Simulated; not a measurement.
Isomers of C3H5FO, relaxed with PBE0-D4/def2-TZVP; electronic energies, one conformer each and not always the lowest. Functionals use def2-TZVPP; CBS adds triple-zeta CCSD(T) − MP2 to the MP2 limit of def2-TZVPP and def2-QZVPP.

(1) Order them by energy at frozen-core CCSD(T)/CBS, lowest first. (An estimate is asked.)
A. `C/C(F)=C\O`
B. `FCC1CO1`
C. `C[C@@H]1O[C@H]1F`
D. `FC1COC1`
E. `FC1CCO1`

(2) How do MP2/CBS(def2), B3LYP, PBE0-D4, PBE-D4 place them (kJ/mol, against `C/C(F)=C\O`)? (An estimate is asked.)

## Answers

(1) A (0.0 kJ/mol), E (12.9 kJ/mol), C (24.4 kJ/mol), D (54.4 kJ/mol), B (61.8 kJ/mol).

(2) The calculation gave: 
| isomer | MP2/CBS(def2) | B3LYP | PBE0-D4 | PBE-D4 |
| --- | --- | --- | --- | --- |
| `FC1COC1` | 54.6 | 64.1 | 49.5 | 58.4 |
| `FCC1CO1` | 56.5 | 69.8 | 58.4 | 63.7 |
| `C[C@@H]1O[C@H]1F` | 17.9 | 31.0 | 16.3 | 20.3 |
| `FC1CCO1` | 11.3 | 24.4 | 7.6 | 16.5 |

B3LYP here is the variant with VWN-RPA as its local correlation; programs differ in this.

Wall times of runs on species here (10 atoms): PBE-D4/def2-TZVPP single point (5 runs), 1.5 to 10 s each; CCSD(T)/def2-TZVPP single point (5 runs), 76 s to 2.6 min each. They ran on 4 threads of various Arm Neoverse and Intel Xeon processors. The hosts were shared, so the times are rough. The program was a development build.
